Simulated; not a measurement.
Input file for the program: R-B2PLYP/def2-TZVPPD on C2H2 (SMILES C#C). Files ending in .json are basis or fitting sets from the Basis Set Exchange.

Input:
```yaml
crystal:
  periodic: [false, false, false]
  atoms:
    - {symbol: C, position_ang: [0.59922706, 0.01699189, -0.69717942]}
    - {symbol: C, position_ang: [-0.35211841, -0.06359447, 0.02537379]}
    - {symbol: H, position_ang: [1.43727515, 0.08577140, -1.34713562]}
    - {symbol: H, position_ang: [-1.18549028, -0.13471466, 0.68289286]}
basis:
  gaussian:
    orbitals: def2-TZVPPD.json
hamiltonian:
  xc: {name: B2PLYP}
magnetization: {spin_polarized: false}
correlation: {electrons: outside_noble_gas}
scf: {lower_state_search: off}
```

Output:

```
WARN dft: RAYON_NUM_THREADS=1 ignored (pool sized by the plan → 1); use --threads N
Functional definition: B2PLYP
these checks for a lower state are left out or cut short: stability, starts, cluster_reference, orbital_swaps, neighbouring_geometries, increment
integrals: 0.06 GiB planned
628 factors; integrals over basis functions are off by at most 6.8e-4 eV
mean field: 0.25 GiB planned
mean field evaluation 1: about -2097.7878 eV, gradient 3.4e1 eV
mean field evaluation 2: about -2097.7888 eV, gradient 3.4e1 eV
mean field evaluation 4: about -2100.4356 eV, gradient 1.1e0 eV
mean field evaluation 8: about -2100.4391 eV, gradient 6.7e-3 eV
mean field -2100.43911369 eV, -77.1897136992 hartree, gradient 9.8e-6 eV, S^2 0.000000; 0 other end points of the search recorded, 0 dependent functions left out
2 core orbitals not correlated
reference -2100.43922891 eV, -77.1897179338 hartree; 5, 5 occupied and 101, 101 virtual orbitals, 628 factors
second order -10.44216608 eV of doubles, -0.00000000 eV of singles
Total energy: -2103.25861376 eV, -77.2933284156 hartree
Checks for a lower state left out: stability, starts, cluster_reference, orbital_swaps, neighbouring_geometries, increment
```

The calculation finished and met its thresholds.

Cost: about 0.3 core-seconds (a rough figure).
